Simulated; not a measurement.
Input file for the program: R-CCSD(T)/aug-cc-pV(T+d)Z on H2S (SMILES S). Files ending in .json are basis or fitting sets from the Basis Set Exchange.

Input:
```yaml
crystal:
  periodic: [false, false, false]
  atoms:
    - {symbol: S, position_ang: [0.45340641, -0.45970462, 3.97122306]}
    - {symbol: H, position_ang: [0.26587498, -0.31316285, 2.64742752]}
    - {symbol: H, position_ang: [-0.85976924, -0.35852233, 4.23113249]}
basis:
  gaussian:
    orbitals: aug-cc-pV_T+d_Z.json
magnetization: {spin_polarized: false}
correlation: {method: ccsd_t, electrons: outside_noble_gas}
scf: {lower_state_search: off}
```

Output:

```
WARN dft: RAYON_NUM_THREADS=1 ignored (pool sized by the plan → 1); use --threads N
Functional definition: HF
these checks for a lower state are left out or cut short: stability, starts, cluster_reference, orbital_swaps, neighbouring_geometries, increment
integrals: 0.11 GiB planned
568 factors; integrals over basis functions are off by at most 1.2e-3 eV
mean field: 0.14 GiB planned
mean field evaluation 1: about -10849.0300 eV, gradient 1.1e1 eV
mean field evaluation 2: about -10849.0316 eV, gradient 1.1e1 eV
mean field evaluation 4: about -10849.5948 eV, gradient 1.4e0 eV
mean field evaluation 8: about -10849.6095 eV, gradient 2.6e-5 eV
mean field -10849.60952359 eV, -398.7157958624 hartree, gradient 2.7e-6 eV, S^2 0.000000; 0 other end points of the search recorded, 0 dependent functions left out
5 core orbitals not correlated
reference -10849.60952359 eV, -398.7157958624 hartree; 4, 4 occupied and 92, 92 virtual orbitals, 568 factors
second order -5.30902521 eV of doubles, -0.00000000 eV of singles
coupled cluster: 0.23 GiB planned
cycle   1  -5.78157311 eV  change   -4.7e-1 eV  update   5.0e-2
cycle   2  -5.95230627 eV  change   -1.7e-1 eV  update   1.6e-2
cycle   3  -5.96319915 eV  change   -1.1e-2 eV  update   4.3e-3
cycle   4  -5.96219377 eV  change    1.0e-3 eV  update   1.3e-3
cycle   5  -5.96172589 eV  change    4.7e-4 eV  update   3.1e-4
cycle   6  -5.96166309 eV  change    6.3e-5 eV  update   1.0e-4
cycle   7  -5.96166837 eV  change   -5.3e-6 eV  update   2.9e-5
cycle   8  -5.96166581 eV  change    2.6e-6 eV  update   8.1e-6
perturbative correction -0.23703008 eV, -0.0087106949 hartree
Total energy: -10855.80821948 eV, -398.9435937349 hartree
Checks for a lower state left out: stability, starts, cluster_reference, orbital_swaps, neighbouring_geometries, increment
```

Self-consistency was reached.

Cost: very roughly 2.2 core-seconds.
